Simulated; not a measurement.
Species: C$_{2}$H$_{11}$Si$_{3}$, charge 0, multiplicity 2. It need not be the lowest isomer of its formula. SMILES: C[Si](C)([SiH2])[SiH3]
Coordinates optimised at B3LYP-D3(BJ)/def2-TZVP:
```xyz
16

C     -1.0257    -1.1340     1.5089
Si    -0.2633    -0.3089    -0.0068
C     -0.7690    -1.2473    -1.5681
Si    -0.9611     1.9209    -0.0843
Si     2.0756    -0.2871     0.1766
H     -2.1161    -1.1164     1.4510
H     -0.7279    -0.6280     2.4282
H     -0.7090    -2.1771     1.5770
H     -0.3437    -0.7890    -2.4619
H     -0.4212    -2.2823    -1.5176
H     -1.8552    -1.2581    -1.6770
H     -0.3463     2.7251    -1.1739
H     -2.4367     2.1202    -0.1174
H      2.6177    -1.6717     0.1701
H      2.6874     0.4488    -0.9588
H      2.5013     0.3683     1.4388
```
Charge 0, spin multiplicity 2.


Wanted: enthalpy of formation at 298 K (from the atomisation energy, B3LYP-D3(BJ)/def2-TZVP harmonic zero-point and thermal terms from the program, and the atoms' enthalpies of formation in the G2/97 table, which holds older values for B and Si; no spin-orbit terms, and no core term in the frozen-core levels), in eV. Cores are frozen in the correlated levels unless marked. UHF or UKS for open shells. Spin-orbit coupling is left out. Non-relativistic. The coupled-cluster limit lacks core correlation, which all-electron functionals hold. CBS(X,Y): correlation extrapolated as X^-3; Hartree-Fock from the larger set. The bracket is a focal-point correction in the basis named.

```csv
level,program,enthalpy of formation at 298 K (eV)
HF/cc-pV(T+d)Z,unnamed code,14.14
BLYP-D4/def2-TZVPD,unnamed code + dftd4,1.94
BLYP/def2-TZVPD,unnamed code,2.84
PBE0-D3(BJ)/def2-TZVP,unnamed code + dftd3,1.42
PBE0/def2-QZVPP,unnamed code,1.75
LC-wPBE/def2-TZVPD,unnamed code,1.78
"RI-MP2/CBS(cc-pV(T+d)Z,cc-pV(Q+d)Z)+[CCSD(T)-MP2]/cc-pV(T+d)Z",unnamed code,1.31
```
